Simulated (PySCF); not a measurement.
Gas-phase reaction: 2 CHF₃ + C₄H₆ (butadiene) = 4 CHF + CH₃CHF₂

Method: PySCF energies plus ideal-gas RRHO corrections (1 bar). † marks an energy on the PBE0/def2-TZVP geometry and frequencies; other levels use their own. CCSD(T) freezes the core. 6-31G* has spherical d functions here. All species are closed-shell singlets. B3LYP is the form with VWN-RPA correlation. CHF: computed as isolated molecules; such fragments, hydroxides, amides, oligomers or adducts are transient or little studied in the gas. CCSD(T) isn't extrapolated to the basis-set limit.

r2SCAN/def2-TZVP† gives ΔH°(298 K) = 1442 kJ.

**Question.** What do HF/def2-TZVP†, B3LYP/6-31G*, CCSD(T)/def2-SVP† give?

**Answer.** HF/def2-TZVP†: 1236 kJ; B3LYP/6-31G*: 1380 kJ; CCSD(T)/def2-SVP†: 1376 kJ. For scale, ΔH°(298 K) is 1442 kJ at this level, 1346 kJ at ωB97M-V/def2-TZVP†, and runs from 1236 to 1576 kJ over the 20 levels computed.
